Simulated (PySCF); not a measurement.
Gas-phase reaction: 2 HCl + 2 C₃H₅ (allyl) = t-C₂H₂Cl₂ + C₄H₁₀ (isobutane)

Computed with PySCF and rigid-rotor harmonic-oscillator thermochemistry at 1 bar. S°(298 K) at PBE0/def2-TZVP differs from the NASA 1993 table for C₃H₅ (allyl) (-17 J/mol/K); whether the harmonic model or the table's entry is off was not settled. † marks an energy on the PBE0/def2-TZVP geometry and frequencies; other levels use their own. CCSD(T) freezes the core. 6-31G* has spherical d functions here. Open shells (unrestricted): C₃H₅ (allyl) (multiplicity 2); the rest are closed-shell singlets. CCSD(T) isn't extrapolated to the basis-set limit. The harmonic model lacks anharmonicity and excited electronic states, which grow with temperature; levels with a mode under 35 cm⁻¹ are left out. Internal rotation in C₄H₁₀ (isobutane) is treated as a harmonic vibration of one conformer, which makes the entropy rough. Warning, spin contamination: C₃H₅ (allyl) (CCSD(T)/def2-SVP†, HF/6-31G*).

| level | ΔE electronic, kJ | ΔH°(298 K), kJ | ΔS°(298 K), J/K | ΔG°(1000 K), kJ |
|---|---|---|---|---|
| BLYP/def2-TZVP† | -253 | -213 | -306 | 100 |
| CCSD(T)/def2-SVP† | -322 | -281 | -306 | 32 |
| HF/6-31G* | -191 | -139 | -311 | 182 |
| PBE/def2-TZVP† | -316 | -276 | -306 | 37 |
| PBE0/def2-TZVP | -320 | -279 | -306 | 33 |
| LDA/def2-TZVP† | -419 | -379 | -306 | -66 |
| ωB97X-V/def2-TZVP† | -342 | -301 | -306 | 11 |
ΔH° is lowest at LDA/def2-TZVP† and highest at HF/6-31G*. No reference value is set beside these.
